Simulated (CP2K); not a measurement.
**Two attempts at CH6NSi (SMILES NC[SiH2])**

Aim: energy and gradient of CH6NSi at PM3.

The results are computed with CP2K 2026.2.

5 further runs of the same task are left out: 5 set aside as unsound or not needed.

## 1. The system as given

CH6NSi: 9 atoms, total charge 0, spin state doublet. SMILES: `NC[SiH2]`. The shape is that of a GFN2-xTB optimisation. This is one conformer, not always the lowest.

Bond lengths: N1–C2 1.457 Å, C2–Si3 1.903 Å, N1–H4 1.014 Å, N1–H5 1.015 Å, C2–H6 1.092 Å, C2–H7 1.105 Å, Si3–H8 1.460 Å, Si3–H9 1.458 Å. Some angles: N1–C2–Si3 109.7°, N1–C2–H6 107.6°, N1–C2–H7 112.8°, Si3–C2–H6 110.2°, Si3–C2–H7 110.1°, C2–N1–H4 110.2°, C2–N1–H5 110.9°, C2–Si3–H8 111.9°, C2–Si3–H9 112.0°, H6–C2–H7 106.4°.

## 2. The input as first written

calc.inp reads:

```
&GLOBAL
 PROJECT calc
 RUN_TYPE ENERGY_FORCE
 PRINT_LEVEL MEDIUM
&END GLOBAL
&FORCE_EVAL
 METHOD QUICKSTEP
 &DFT
  CHARGE 0
  MULTIPLICITY 2
  UNRESTRICTED_KOHN_SHAM T
  # Quickstep
  &QS
   METHOD PM3
   EPS_DEFAULT 1.0E-10
   &SE
    &COULOMB
     CUTOFF [angstrom] 50
     RC_RANGE [angstrom] 0
    &END COULOMB
    &EXCHANGE
     CUTOFF [angstrom] 50
     RC_RANGE [angstrom] 0
    &END EXCHANGE
   &END SE
  &END QS
  # no periodic images
  &POISSON
   PERIODIC NONE
   POISSON_SOLVE ANALYTIC
  &END POISSON
  &SCF
   SCF_GUESS ATOMIC
   EPS_SCF 1.0E-06
   MAX_SCF 30
   &OT ON
    MINIMIZER DIIS
    PRECONDITIONER FULL_ALL
   &END OT
   &OUTER_SCF
    EPS_SCF 1.0E-06
    MAX_SCF 10
   &END OUTER_SCF
  &END SCF
  &PRINT
   &MOMENTS
    PERIODIC F
    REFERENCE COM
    MAX_MOMENT 1
   &END MOMENTS
   &MO_CUBES
    NLUMO 1
    NHOMO -1
    WRITE_CUBE F
   &END MO_CUBES
   &HIRSHFELD OFF
   &END HIRSHFELD
  &END PRINT
 &END DFT
 # atoms, cell and kinds
 &SUBSYS
  # box in angstrom
  &CELL
   ABC [angstrom] 12.3 13.6 13.8
   PERIODIC NONE
  &END CELL
  &COORD
   N     -0.922310     0.605150    -0.873760
   C      0.285840     0.489560    -0.067900
   Si     0.039820    -0.838730     1.272390
   H     -1.101120    -0.264730    -1.363860
   H     -0.823570     1.334660    -1.572910
   H      0.468760     1.462400     0.394230
   H      1.182050     0.258350    -0.671740
   H     -0.303570    -2.135920     0.697540
   H      1.174100    -0.910740     2.186000
  &END COORD
  &TOPOLOGY
   &CENTER_COORDINATES
   &END CENTER_COORDINATES
  &END TOPOLOGY
 &END SUBSYS
 # extra output
 &PRINT
  &FORCES ON
  &END FORCES
 &END PRINT
&END FORCE_EVAL
```

Command:

```bash
$ OMP_NUM_THREADS=1 cp2k.psmp -i calc.inp -o calc.out
```

Output:

```text
Possible matches for unknown keyword

 POISSON_SOLVE

   keyword POISSON_SOLVER in section %__ROOT__%FORCE_EVAL%DFT%POISSON score:  109
   keyword POISSON_SOLVER in section %__ROOT__%FORCE_EVAL%MM%POISSON score:  109
   keyword POISSON_SOLVER in section %__ROOT__%FORCE_EVAL%QMMM%PERIODIC%POISSON score:  109
   keyword POISSON in section %__ROOT__%FORCE_EVAL%DFT%POISSON score:  104
   keyword POISSON in section %__ROOT__%FORCE_EVAL%MM%POISSON score:  104

 *******************************************************************************
 *   ___                                                                       *
 *  /   \                                                                      *
 * [ABORT]                                                                     *
 *  \___/        found an unknown keyword POISSON_SOLVE in section POISSON     *
 *    |                                                                        *
 *  O/|                                                                        *
 * /| |                                                                        *
 * / \                                               input/input_parsing.F:253 *
 *******************************************************************************

 ===== Routine Calling Stack =====

            5 section_vals_parse
            4 section_vals_parse
            3 section_vals_parse
            2 section_vals_parse
            1 read_input

Program received signal SIGABRT: Process abort signal.

Backtrace for this error:
#0  0x41cf7077f957 in ???
#1  0x41cf91034cac in __pthread_kill_implementation
#2  0x41cf90fdbfb7 in raise
#3  0x41cf90fc5d37 in abort
#4  0x41cf70e52d83 in ???
#5  0x41cf70e54297 in ???
#6  0x41cf70fc42b7 in ???
#7  0x41cf70fc38f7 in ???
#8  0x41cf70fc38f7 in ???
#9  0x41cf70fc38f7 in ???
#10  0x41cf70899807 in ???
#11  0x41cf71104e8b in ???
#12  0x41cf71109d0b in ???
#13  0x41cf70820db3 in ???
#14  0x41cf7081ef13 in ???
#15  0x41cf90fc6573 in __libc_start_call_main
#16  0x41cf90fc6657 in __libc_start_main_impl
#17  0x41cf7081f06f in ???
#18  0xffffffffffffffff in ???
```

It took 0.53 s on 1 thread of Arm Neoverse N1, shared host; peak memory 0.13 GiB.

## 3. Reading the log

The input was rejected.

The log says `\___/        found an unknown keyword POISSON_SOLVE in section POISSON`. The fault: the input text is malformed or holds a word that the program doesn't know.

## 4. Try two

molecule.inp reads:

```
&GLOBAL
    PROJECT molecule
    RUN_TYPE ENERGY_FORCE
    PRINT_LEVEL MEDIUM
&END GLOBAL

&FORCE_EVAL
    METHOD QUICKSTEP
    &DFT
        CHARGE 0
        MULTIPLICITY 2
        UNRESTRICTED_KOHN_SHAM T
        &QS
            METHOD PM3
            EPS_DEFAULT 1.0E-14
            &SE
                &COULOMB
                    CUTOFF [angstrom] 50
                    RC_RANGE [angstrom] 0
                &END COULOMB
                &EXCHANGE
                    CUTOFF [angstrom] 50
                    RC_RANGE [angstrom] 0
                &END EXCHANGE
            &END SE
        &END QS
        &POISSON
            PERIODIC NONE
            POISSON_SOLVER ANALYTIC
        &END POISSON
        &SCF
            SCF_GUESS ATOMIC
            EPS_SCF 1.0E-06
            MAX_SCF 30
            &OT ON
                MINIMIZER DIIS
                PRECONDITIONER FULL_ALL
            &END OT
            &OUTER_SCF
                EPS_SCF 1.0E-06
                MAX_SCF 10
            &END OUTER_SCF
        &END SCF
        &PRINT
            &MOMENTS
                PERIODIC F
                REFERENCE COM
                MAX_MOMENT 1
            &END MOMENTS
            &MO_CUBES
                NLUMO 1
                NHOMO -1
                WRITE_CUBE F
            &END MO_CUBES
            &HIRSHFELD OFF
            &END HIRSHFELD
        &END PRINT
    &END DFT
    &SUBSYS
        &CELL
            ABC [angstrom] 12.3 13.6 13.8
            PERIODIC NONE
        &END CELL
        &COORD
            N     -0.922310     0.605150    -0.873760
            C      0.285840     0.489560    -0.067900
            Si     0.039820    -0.838730     1.272390
            H     -1.101120    -0.264730    -1.363860
            H     -0.823570     1.334660    -1.572910
            H      0.468760     1.462400     0.394230
            H      1.182050     0.258350    -0.671740
            H     -0.303570    -2.135920     0.697540
            H      1.174100    -0.910740     2.186000
        &END COORD
        &TOPOLOGY
            &CENTER_COORDINATES
            &END CENTER_COORDINATES
        &END TOPOLOGY
    &END SUBSYS
    &PRINT
        &FORCES ON
        &END FORCES
    &END PRINT
&END FORCE_EVAL
```

Command:

```bash
$ OMP_NUM_THREADS=1 cp2k.psmp molecule.inp > molecule.out
```

Output:

```text
CP2K| version string:                                       CP2K version 2026.2
[...]
 GLOBAL| Method name                                                        CP2K
[...]
 GLOBAL| Run type                                                   ENERGY_FORCE
[...]
                             - Atoms:                                          9
[...]
                             - Spherical basis functions:                     18
[...]
 Number of electrons:                                                         10
[...]
     1 OT DIIS     0.15E+00    0.0     0.21682244       -12.7375493638 -1.27E+01
[...]
     8 OT DIIS     0.15E+00    0.0     0.00000082       -16.3282225356 -1.07E-09
  *** SCF run converged in     8 steps ***
  Core-core repulsion energy [eV]:                            890.84797992562403
  Core Hamiltonian energy [eV]:                              -655.81809699221344
  Two-electron integral energy [eV]:                        -1358.68682808859398
  Electronic energy [eV]:                                   -1335.16151103651032
  Total energy [eV]:                                         -444.31353111088629
  Atomic reference energy [eV]:                               445.63884024369645
  Heat of formation [kcal/mol]:                                30.56235707067109
[...]
 SE_DIPOLE| Moment [Debye]         -1.33291878       0.11419389       1.14113035
 SE_DIPOLE| Derivative [a.u.]       0.00000000       0.00000000       0.00000000
 *** WARNING in qs_scf_post_se.F:140 :: Printing of MO cube files not ***
 *** implemented for Semi-Empirical method.                           ***
 ENERGY| Total FORCE_EVAL ( QS ) energy [hartree]            -16.328222535742864
 FORCES| Atomic forces [hartree/bohr]
 FORCES|   Atom     x               y               z               |f|
 FORCES|      1 -8.86508994E-03 -1.49466279E-03 -1.79438453E-02   2.00700130E-02
 FORCES|      2  2.69845745E-04 -1.00182013E-02  4.64964695E-03   1.10479134E-02
 FORCES|      3 -2.77101633E-04  1.20676430E-02 -1.05841707E-02   1.60539547E-02
 FORCES|      4  2.21520005E-03  9.41746940E-03  6.83047579E-03   1.18427717E-02
 FORCES|      5  2.34857798E-05 -8.17440586E-03  8.73650479E-03   1.19644464E-02
 FORCES|      6  1.29551331E-03  5.73577380E-03  4.59536467E-03   7.46289705E-03
 FORCES|      7  3.11788405E-03 -1.24090227E-03  4.90923594E-04   3.39146655E-03
 FORCES|      8 -2.51128311E-03 -6.09594331E-03 -1.39600370E-03   6.73913155E-03
 FORCES|      9  4.73154575E-03 -1.96770689E-04  4.62110392E-03   6.61670956E-03
 FORCES| Sum     1.31838984E-16  4.09394740E-16  2.77555756E-17
 FORCES| Total atomic force                                       4.30994134E-16
[...]
```

Wall time 1.3 s (1 thread of Arm Neoverse N1, shared host); peak memory 0.14 GiB.

## 5. What came out

Level: PM3.

```
                                 quantity          value
                             total energy   -16.32822 Eh
                            dipole moment         1.76 D
heat of formation at this unrelaxed shape  30.6 kcal/mol
                 largest force on an atom     1.032 eV/Å
```

The largest force is 1.03 eV/Å: the shape isn't a stationary point for this species at this level.
